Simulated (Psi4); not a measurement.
# OMP2/6-31G(d) (density fitting for correlation, spherical functions) run of C3H6S (propylene sulfide)

Aim: the energy change on altering one bond length of C3H6S (propylene sulfide) at OMP2/6-31G* (density fitting for correlation, spherical functions), from 2 runs. 

The results are computed with Psi4 1.11.

## 1. Starting point

The species is C3H6S (10 atoms), meant as a singlet with charge 0. SMILES: `CC1CS1`. Geometry: relaxed at PBE0-D4/def2-TZVP.

Bond lengths: C1–C2 1.500 Å, C2–C3 1.478 Å, C2–S4 1.812 Å, C3–S4 1.804 Å, C1–H5 1.092 Å, C1–H6 1.092 Å, C1–H7 1.095 Å, C2–H8 1.087 Å, C3–H9 1.085 Å, C3–H10 1.084 Å. Some angles: C1–C2–C3 120.3°, C1–C2–S4 118.6°, C3–C2–S4 65.6°, C2–C3–S4 66.2°, C2–S4–C3 48.2°, C1–C2–H8 115.2°, C3–C2–H8 115.5°, S4–C2–H8 112.5°, C2–C1–H5 111.2°, C2–C1–H6 110.6°.

## 2. The energy at OMP2/6-31G(d) (density fitting for correlation, spherical functions)

c3h6s.py

```python
import psi4

psi4.set_memory(2200000000)
psi4.set_num_threads(1)
psi4.set_output_file('psi4.out', False)

mol = psi4.geometry("""
C     -1.45860401     1.84337114     0.29704605
C      0.16007870    -0.07636383    -1.01616243
C      1.71556896    -1.85998184     0.46657338
S     -0.91749983    -3.32448179    -1.12920585
H     -3.03435214     2.43168068    -0.89695851
H     -2.23182324     1.06633466     2.04449469
H     -0.34292860     3.52401797     0.75757231
H      0.97902931     0.54221912    -2.79462148
H      1.56042245    -1.77452842     2.50976416
H      3.57010839    -2.37228659    -0.23852123
units au
symmetry c1
""")

psi4.set_options(dict(reference='rhf', puream=True, e_convergence=1e-09, d_convergence=1e-08, scf_type='pk', num_frozen_docc=8))

e_tot, wfn = psi4.energy("omp2/6-31G*", return_wfn=True)
print('E =', round(e_tot, 9))
```

On the command line:

```
python c3h6s.py
```

psi4.out:

```text
[...]
  Running in c1 symmetry.
[...]
  Nuclear repulsion =  161.000948948537257
[...]
  Multiplicity = 1
[...]
  Nalpha       = 20
  Nbeta        = 20
[...]
    Number of basis functions: 72
[...]
   @RHF iter   1:  -514.52191525352998   -3.28900e-01   3.99700e-03 DIIS/ADIIS
[...]
   @RHF iter  12:  -514.58315695144609   -3.18323e-12   5.34087e-09 DIIS
[...]
    Orbital Energies [Eh]
    ---------------------
    Doubly Occupied:
       1A    -91.919963     2A    -11.276022     3A    -11.267161
       4A    -11.227901     5A     -8.936159     6A     -6.618294
       7A     -6.616324     8A     -6.614069     9A     -1.157983
      10A     -0.980965    11A     -0.834884    12A     -0.792224
      13A     -0.665862    14A     -0.606497    15A     -0.579257
      16A     -0.547520    17A     -0.521898    18A     -0.429337
      19A     -0.412841    20A     -0.340200
[...]
  @RHF Final Energy:  -514.58315695144609
   => Energetics <=
    Nuclear Repulsion Energy =            161.0009489485372569
    One-Electron Energy =               -1026.4774877179602299
    Two-Electron Energy =                 350.8933818179769446
    Total Energy =                       -514.5831569514459716
[...]
 Multipole Moments:
 ------------------------------------------------------------------------------------
     Multipole            Electronic (a.u.)      Nuclear  (a.u.)        Total (a.u.)
 ------------------------------------------------------------------------------------
 L = 1.  Multiply by 2.5417464519 to convert [e a0] to [Debye]
 Dipole X            :         -0.7079020            1.1980457            0.4901438
 Dipole Y            :         -5.0872946            5.8491614            0.7618668
 Dipole Z            :         -1.9424917            2.1944892            0.2519975
 Magnitude           :                                                    0.9403110
[...]
	Warning: cc_lambda option is changed to TRUE
	For this residual convergence, default PCG convergence is:     1.00e-07
[...]
	DF-MP2 Total Energy (a.u.)         :  -515.09392117266646
[...]
	DF-MP2 Total Energy (a.u.)         :  -515.09928441531270
[...]
	DF-OMP2 Total Energy (a.u.)        :  -515.09928441531815
[...]
```

On the terminal:

```text
E = -515.099284415
```

It took 15 s on 1 thread of Intel Xeon Platinum 8259CL at 2.50GHz (Skylake/Cascade Lake), shared host; peak memory 0.28 GiB.

## 3. The distorted shape, same level

c3h6s.json

```json
{
  "schema_name": "qcschema_input",
  "schema_version": 1,
  "molecule": {
    "schema_name": "qcschema_molecule",
    "schema_version": 2,
    "symbols": ["C", "C", "C", "S", "H", "H", "H", "H", "H", "H"],
    "geometry": [-1.79327261, 1.33922623, 0.1589014, -0.17458991, -0.58050875, -1.15430708, 1.38090036, -2.36412675, 0.32842873, -1.25216843, -3.8286267, -1.26735049, -3.36902074, 1.92753576, -1.03510315, -2.56649185, 0.56218974, 1.90635005, -0.3429286, 3.52401797, 0.75757231, 0.6443607, 0.0380742, -2.93276613, 1.22575384, -2.27867334, 2.37161951, 3.23543978, -2.8764315, -0.37666588],
    "molecular_charge": 0,
    "molecular_multiplicity": 1,
    "fix_symmetry": "c1"
  },
  "driver": "energy",
  "model": {
    "method": "omp2",
    "basis": "6-31G*"
  },
  "keywords": {
    "reference": "rhf",
    "puream": true,
    "e_convergence": 1e-09,
    "d_convergence": 1e-08,
    "scf_type": "pk",
    "num_frozen_docc": 8
  }
}
```

On the command line:

```
psi4 --qcschema c3h6s.json -n 1 --memory 2200MB
```

stdout:

```text
[...]
  Running in c1 symmetry.
[...]
  Nuclear repulsion =  159.838452708928855
[...]
  Multiplicity = 1
[...]
  Nalpha       = 20
  Nbeta        = 20
[...]
    Number of basis functions: 72
[...]
   @RHF iter   1:  -514.47715080704461   -4.65774e-01   3.89612e-03 ADIIS/DIIS
[...]
   @RHF iter  13:  -514.54133219511243   -1.47793e-12   3.31286e-09 DIIS
[...]
    Orbital Energies [Eh]
    ---------------------
    Doubly Occupied:
       1A    -91.924701     2A    -11.280288     3A    -11.269754
       4A    -11.264391     5A     -8.940837     6A     -6.622938
       7A     -6.620991     8A     -6.618723     9A     -1.160944
      10A     -0.968558    11A     -0.837276    12A     -0.791139
      13A     -0.666384    14A     -0.609561    15A     -0.557290
      16A     -0.527726    17A     -0.516304    18A     -0.432639
      19A     -0.405080    20A     -0.343798
[...]
  @RHF Final Energy:  -514.54133219511243
   => Energetics <=
    Nuclear Repulsion Energy =            159.8384527089288554
    One-Electron Energy =               -1024.0409264774680196
    Two-Electron Energy =                 349.6611415734268462
    Total Energy =                       -514.5413321951123180
[...]
 Multipole Moments:
 ------------------------------------------------------------------------------------
     Multipole            Electronic (a.u.)      Nuclear  (a.u.)        Total (a.u.)
 ------------------------------------------------------------------------------------
 L = 1.  Multiply by 2.5417464519 to convert [e a0] to [Debye]
 Dipole X            :         -0.9204677            1.3504437            0.4299760
 Dipole Y            :         -5.4943749            6.0787337            0.5843588
 Dipole Z            :         -2.0506180            2.2573961            0.2067781
 Magnitude           :                                                    0.7543949
[...]
	Warning: cc_lambda option is changed to TRUE
	For this residual convergence, default PCG convergence is:     1.00e-07
[...]
	DF-MP2 Total Energy (a.u.)         :  -515.05602712629434
[...]
	DF-MP2 Total Energy (a.u.)         :  -515.06182699831925
[...]
	DF-OMP2 Total Energy (a.u.)        :  -515.06182699831527
[...]
```

The result, in JSON:

```text
{
 "driver": "energy",
 "model": {
  "method": "omp2",
  "basis": "6-31G*"
 },
 "success": true,
 "return_result": -515.0618269983153,
 "properties": {
  "calcinfo_nbasis": 72,
  "calcinfo_nmo": 72,
  "calcinfo_nalpha": 20,
  "calcinfo_nbeta": 20,
  "calcinfo_natom": 10,
  "nuclear_repulsion_energy": 159.83845270892886,
  "return_energy": -515.0618269983153,
  "scf_one_electron_energy": -1024.040926477468,
  "scf_two_electron_energy": 349.66114157342685,
  "scf_dipole_moment": [0.4299759532286044, 0.5843588081113182, 0.2067780987186567],
  "scf_total_energy": -514.5413321951124,
  "scf_iterations": 13,
  "mp2_singles_energy": 0.0,
  "mp2_doubles_energy": -0.5146949311819038,
  "mp2_correlation_energy": -0.5146949311819071,
  "mp2_total_energy": -515.0560271262943
 }
}
```

It took 16 s on 1 thread of Intel Xeon Platinum 8259CL at 2.50GHz (Skylake/Cascade Lake), shared host; peak memory 0.28 GiB.

## 4. Outcome

At OMP2/6-31G* (density fitting for correlation, spherical functions), 8 core orbitals frozen:

| quantity | value |
| --- | --- |
| first shape: total energy | -515.09928 Eh |
| first shape: HOMO energy (Hartree–Fock orbitals) | -9.26 eV |
| first shape: LUMO energy (Hartree–Fock orbitals) | 4.51 eV |
| first shape: HOMO–LUMO gap (Hartree–Fock orbitals) | 13.77 eV |
| first shape: correlation energy (8 core orbitals frozen) | -516.1 mEh |
| distorted shape: total energy | -515.06183 Eh |
| distorted shape: HOMO energy (Hartree–Fock orbitals) | -9.36 eV |
| distorted shape: LUMO energy (Hartree–Fock orbitals) | 4.24 eV |
| distorted shape: HOMO–LUMO gap (Hartree–Fock orbitals) | 13.59 eV |
| distorted shape: correlation energy (8 core orbitals frozen) | -520.5 mEh |
| energy change with the C1–H7 bond stretched from 1.095 to 1.423 Å | 1.019 eV |

**Reading.** With the C1–H7 bond stretched from 1.095 to 1.423 Å the energy rises by 1.02 eV (24 kcal/mol). The first shape isn't relaxed at this level, so the change isn't measured from a minimum.
